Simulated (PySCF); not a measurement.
Gas-phase reaction: 3 Si(CH3)4 + 2 CHF = (CH3)2SiF2 + 2 (CH3)3Si + 2 C3H7 (i-propyl)

Energies from PySCF (xtb for GFN2), thermal terms from the rigid-rotor harmonic-oscillator model, ideal gas at 1 bar. † marks an energy on the PBE0/def2-TZVP geometry and frequencies; other levels use their own. CCSD(T) freezes the core. 6-31G* has spherical d functions here. Open shells (unrestricted): (CH3)3Si (multiplicity 2), C3H7 (i-propyl) (multiplicity 2); the rest are closed-shell singlets. GFN2 has no spin-polarisation term. CHF, (CH3)3Si: computed as isolated molecules; such fragments, hydroxides, amides, oligomers or adducts are transient or little studied in the gas. CCSD(T) isn't extrapolated to the basis-set limit.

CCSD(T)/def2-SVP† gives ΔH°(298 K) = -350 kJ.

Question: What do HF/6-31G*, ωB97M-V/def2-TZVP†, GFN2-xTB give?

Answer: HF/6-31G*: -502 kJ; ωB97M-V/def2-TZVP†: -314 kJ; GFN2-xTB: -441 kJ. For scale, ΔH°(298 K) is -350 kJ at this level, -314 kJ at ωB97M-V/def2-TZVP†, and runs from -502 to -314 kJ over the 18 levels computed.
